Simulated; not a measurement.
Reaction (SMILES): [CH]1OC1 -> [CH-]1CO1 (an electron is taken up)

Wanted: adiabatic electron affinity (0 K, with zero-point energies), in eV. Positive where the reaction releases energy. Terms: dispersion terms only where a functional's name holds one; open shells spin-unrestricted; valence correlation only; non-relativistic; no spin-orbit coupling. Basis-set limits of correlation are two-point, X^-3; Hartree-Fock from the larger set. [CCSD(T)-MP2]/basis is that difference in the basis named. Ab initio and DFT rows: single points at B3LYP-D3(BJ) geometries, with unscaled harmonic terms from B3LYP/6-31G* at its own minima. Sets without +, aug- or the D of def2-TZVPD hold no diffuse functions, which anions need.

```tsv
species	coefficient	E at HF/3-21G, Eh	E at wB97X-V/def2-TZVPD, Eh	zero-point energy, kcal/mol
[CH]1CO1	+1	-151.35678	-153.12843	27.74
[CH-]1CO1	-1	-151.31038	-153.13982	25.85
```

Coupled cluster is a level with limits of its own, used here on species with T1 under 0.025 (0.045 for open shells) and stable references: RI-MP2/CBS(aug-cc-pVTZ,aug-cc-pVQZ)+[CCSD(T)-MP2]/aug-cc-pVDZ. Value to compare with, RI-MP2/CBS(aug-cc-pVTZ,aug-cc-pVQZ)+[CCSD(T)-MP2]/aug-cc-pVDZ: 0.61 eV. 1 Eh = 27.2114 eV and 1 eV = 23.0605 kcal/mol.

### Question
Work the quantity out at each level, and compare with RI-MP2/CBS(aug-cc-pVTZ,aug-cc-pVQZ)+[CCSD(T)-MP2]/aug-cc-pVDZ.

### Answer

- HF/3-21G: the sum of coefficient times E is -0.04640 Eh, or -1.263 eV; the zero-point energies add 0.082. Result: -1.18 eV. Its difference against RI-MP2/CBS(aug-cc-pVTZ,aug-cc-pVQZ)+[CCSD(T)-MP2]/aug-cc-pVDZ is -1.79 eV.
- wB97X-V/def2-TZVPD: the sum of coefficient times E is 0.01139 Eh, or 0.310 eV; the zero-point energies add 0.082. Result: 0.39 eV. Its difference against RI-MP2/CBS(aug-cc-pVTZ,aug-cc-pVQZ)+[CCSD(T)-MP2]/aug-cc-pVDZ is -0.22 eV.
